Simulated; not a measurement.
## Litharge SnO: volume per atom by level of theory

No measured value is used here.

| level (code) | value (Å³/atom) |
|---|---|
| LDA | 16.52 |
| PBE | 18.97 |
| PBE-D3(BJ) | 17.51 |
| r²SCAN+rVV10 | [?] |
| HSE06-D3(BJ) | 16.49 |

Task: What belongs in the gaps?

Result: 
- r²SCAN+rVV10, value (Å³/atom): 17.14

LDA: LDA has no dispersion term either, though it tends to give short spacings of layers, chains or molecules. PBE: for a layered or molecular solid the relaxed cell lies over 5 % above the published volume, where the minimum can be shallow. PBE: the cell comes from a level without a dispersion term, which matters for the spacing of layers, chains or molecules. HSE06-D3(BJ): at the relaxed cell the bands overlap by about 0.05 eV on the k mesh, so the count of filled bands differs between k points, though litharge SnO is a small-gap semiconductor. Cutoffs and k meshes differ between the levels. The program's density-functional and Hartree–Fock values are scalar-relativistic unless marked +SOC, with PAW data made under PBE.
